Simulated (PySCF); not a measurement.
# NEVPT2(12,10)/STO-6G run of BH2F (SMILES [H]B([H])F)

Aim: the vertical ionisation energy of BH2F at NEVPT2(12,10)/STO-6G, from 2 runs. Input form: a Python script.

The results are computed with PySCF 2.14.0.

9 further runs of the same task are left out: 9 set aside as unsound or not needed.

### Step 1. The system as given

The species is BH2F (4 atoms), meant as a singlet with charge 0. As SMILES, `[H]B([H])F`. Geometry: relaxed at GFN2-xTB.

Bond lengths: B1–F4 1.306 Å, B1–H2 1.171 Å, B1–H3 1.171 Å. Angles: H2–B1–F4 117.3°, H3–B1–F4 117.3°, H2–B1–H3 125.4°.

### Step 2. The energy at NEVPT2(12,10)/STO-6G

calc.py

```python
import numpy
from pyscf import gto, scf, mp, mcscf, mrpt

mol = gto.Mole()
mol.atom = 'B 0.029990 0.049200 0.000600; H 1.198420 -0.033970 0.015630; H -0.578270 1.050180 -0.019450; F -0.650140 -1.065400 0.003230'
mol.basis = 'sto-6g'
mol.verbose = 3
mol.max_memory = 1860
mol.build()

myscf = scf.RHF(mol)
myscf.conv_tol = 1e-10
myscf.kernel()
if not myscf.converged:
    myscf = myscf.newton().run(myscf.mo_coeff, myscf.mo_occ)

pt = mp.MP2(scf.addons.convert_to_uhf(myscf)).run()
noons, natorbs = mcscf.addons.make_natural_orbitals(pt)
print('natural occupations', numpy.round(noons[:40], 4))
cas = mcscf.CASSCF(myscf, 10, 12)
cas.fix_spin_(ss=0.0)
cas.natorb = True
cas.kernel(natorbs)
e_pt2 = mrpt.NEVPT(cas).kernel()
etot = cas.e_tot + e_pt2
print(f'total energy: {etot:.8f} hartree')
```

Launch:

```console
$ OMP_NUM_THREADS=1 python calc.py
```

Log:

```text
converged SCF energy = -124.785265133993
E(UMP2) = -124.84697912712  E_corr = -0.0617139931269559
E(SCS-UMP2) = -124.851060866349  E_corr = -0.0657957323556527
natural occupations [2.     1.9999 1.9996 1.997  1.991  1.9906 1.9857 1.9838 0.0183 0.015
 0.0096 0.0094]
CASSCF energy = -124.867271072697
CASCI E = -124.867271072697  E(CI) = -42.4603438555365  S^2 = 0.0000000
Sr    (-1)',   E = -0.00000000000000
Si    (+1)',   E = -0.00024760886892
Sijrs (0)  ,   E = 0.00000000000000
Sijr  (+1) ,   E = -0.00000000000000
Srsi  (-1) ,   E = -0.00000000000000
Srs   (-2) ,   E = 0.00000000000000
Sij   (+2) ,   E = -0.00022911924972
Sir   (0)' ,   E = -0.00000000000000
Nevpt2 Energy = -0.000476728118641
total energy: -124.86774780 hartree
```

Wall time 11 s (1 thread of Intel Xeon Platinum 8488C (Sapphire Rapids), shared host); peak memory 0.17 GiB.

### Step 3. The doublet cation at the same level

input.py

```python
import numpy
from pyscf import gto, scf, mp, mcscf, mrpt

mol = gto.M(
    atom=[
    ('B', (0.029990, 0.049200, 0.000600)),
    ('H', (1.198420, -0.033970, 0.015630)),
    ('H', (-0.578270, 1.050180, -0.019450)),
    ('F', (-0.650140, -1.065400, 0.003230)),
],
    spin=1,
    max_memory=1860,
    verbose=4,
    charge=1,
    basis='sto-6g',
)

myscf = scf.ROHF(mol)
myscf.conv_tol = 1e-10
myscf.kernel()
if not myscf.converged:
    myscf = myscf.newton().run(myscf.mo_coeff, myscf.mo_occ)

pt = mp.MP2(scf.addons.convert_to_uhf(myscf)).run()
noons, natorbs = mcscf.addons.make_natural_orbitals(pt)
print('natural occupations', numpy.round(noons[:40], 4))
cas = mcscf.CASSCF(myscf, 10, 11)
cas.fix_spin_(ss=0.75)
cas.natorb = True
cas.kernel(natorbs)
e_pt2 = mrpt.NEVPT(cas).kernel()
energy = cas.e_tot + e_pt2
print('Final energy', energy)
```

Launch:

```console
$ OMP_NUM_THREADS=1 python input.py
```

Log:

```text
PySCF version 2.14.0

[INPUT] num. atoms = 4
[INPUT] num. electrons = 15
[INPUT] charge = 1
[INPUT] spin (= nelec alpha-beta = 2S) = 1
[INPUT] symmetry False subgroup None
[INPUT] Mole.unit = angstrom
[INPUT] Symbol           X                Y                Z      unit          X                Y                Z       unit  Magmom
[INPUT]  1 B      0.029990000000   0.049200000000   0.000600000000 AA    0.056672886476   0.092974525329   0.001133835675 Bohr   0.0
[INPUT]  2 H      1.198420000000  -0.033970000000   0.015630000000 AA    2.264685582201  -0.064193996451   0.029536419327 Bohr   0.0
[INPUT]  3 H     -0.578270000000   1.050180000000  -0.019450000000 AA   -1.092771926052   1.984552581496  -0.036755173123 Bohr   0.0
[INPUT]  4 F     -0.650140000000  -1.065400000000   0.003230000000 AA   -1.228586542625  -2.013314213112   0.006103815382 Bohr   0.0

nuclear repulsion = 27.5083481838548
number of shells = 8
number of NR pGTOs = 72
number of NR cGTOs = 12
basis = sto-6g
ecp = {}

******** <class 'pyscf.scf.rohf.ROHF'> ********
method = ROHF
initial guess = minao
damping factor = 0
level_shift factor = 0
DIIS = <class 'pyscf.scf.diis.CDIIS'>
diis_start_cycle = 1
diis_space = 8
diis_damp = 0
SCF conv_tol = 1e-10
SCF conv_tol_grad = None
SCF max_cycles = 50
direct_scf = True
direct_scf_tol = 1e-13
num. doubly occ = 7  num. singly occ = 1
Set gradient conv threshold to 1e-05
init E= -124.716518227634
  HOMO = -0.322934796809001  LUMO = 0.16498088702896  gap/eV = 13.27686
cycle= 1 E= -124.282393873335  delta_E= 0.434  |g|= 0.436  |ddm|= 1.44
[... 34 lines left out ...]
converged SCF energy = -124.407401072257
[... 32 lines left out ...]
sorting_mo_energy = False
[... 40 lines left out ...]
1-step CASSCF converged in  13 macro (152 JK  32 micro) steps
[... 3 lines left out ...]
Natural orbital (expansion on meta-Lowdin AOs) in CAS space
[... 23 lines left out ...]
CASSCF energy = -124.498358266931
[... 1 line left out ...]

******** <class 'pyscf.mrpt.nevpt2.NEVPT'> ********
NEVPT2 (6e+5e, 10o), ncore = 2, nvir = 0
root = 0
Natural occ [1.99927605 1.98085106 1.96663345 1.96311197 1.94792308 1.03522903
 0.04174131 0.02633194 0.02080549 0.01809662]
Natural orbital (expansion on meta-Lowdin AOs) in CAS space
               #1        #2        #3        #4        #5
0 B 1s          -0.01876  -0.00958   0.00395   0.00001   0.00000
0 B 2s           0.10810   0.52875   0.42102  -0.00094  -0.00002
0 B 2px         -0.08104  -0.09752   0.26014   0.00426  -0.51677
[... 8 lines of this table left out ...]
3 F 2pz          0.00061  -0.00244   0.00030  -0.94449  -0.01100
               #6        #7        #8        #9        #10
0 B 1s           0.00000   0.00003   0.00974  -0.00491  -0.00000
0 B 2s          -0.00001  -0.00170  -0.61742   0.38738   0.00005
0 B 2px         -0.32508   0.01241   0.28445   0.32667  -0.59640
[... 8 lines of this table left out ...]
3 F 2pz          0.01247   0.32811  -0.00120   0.00007   0.00274
<CAS-nat-orb|mo-hf>  3      3        0.91273153
<CAS-nat-orb|mo-hf>  3      4       -0.40126763
<CAS-nat-orb|mo-hf>  4      4        0.89524688
<CAS-nat-orb|mo-hf>  5      6        0.96836146
<CAS-nat-orb|mo-hf>  6      5       -0.99493215
<CAS-nat-orb|mo-hf>  7      7       -0.94954641
<CAS-nat-orb|mo-hf>  8      8        0.94774376
<CAS-nat-orb|mo-hf>  9      9       -0.99493273
<CAS-nat-orb|mo-hf>  10     10      -0.97624257
<CAS-nat-orb|mo-hf>  11     11       0.97703889
<CAS-nat-orb|mo-hf>  12     12      -0.99813619
Sr    (-1)',   E = -0.00000000000000
Si    (+1)',   E = -0.00029447079301
Sijrs (0)  ,   E = 0.00000000000000
Sijr  (+1) ,   E = -0.00000000000000
Srsi  (-1) ,   E = -0.00000000000000
Srs   (-2) ,   E = 0.00000000000000
Sij   (+2) ,   E = -0.00022483238074
Sir   (0)' ,   E = -0.00000000000000
Nevpt2 Energy = -0.000519303173742
Final energy -124.49887757010441
```

It took 22 s on 1 thread of Intel Xeon Platinum 8488C (Sapphire Rapids), shared host; peak memory 0.17 GiB.

### Step 4. Outcome

Level: NEVPT2(12,10)/STO-6G.

| quantity | value |
| --- | --- |
| singlet BH2F: total energy | -124.86775 Eh |
| singlet BH2F: dipole moment (Hartree–Fock density) | 0.25 D |
| singlet BH2F: HOMO energy (Hartree–Fock orbitals) | -11.23 eV |
| singlet BH2F: LUMO energy (Hartree–Fock orbitals) | 7.33 eV |
| singlet BH2F: HOMO–LUMO gap (Hartree–Fock orbitals) | 18.56 eV |
| doublet cation: total energy | -124.49888 Eh |
| vertical ionisation energy (to the doublet cation) | 10.037 eV |

The vertical ionisation energy comes to 10.04 eV (231 kcal/mol). In a minimal basis such a difference can be off by several eV, whatever the method. Mulliken charges (doublet cation) of the mean-field density run from +0.13 on H2 to +0.46 on B1.
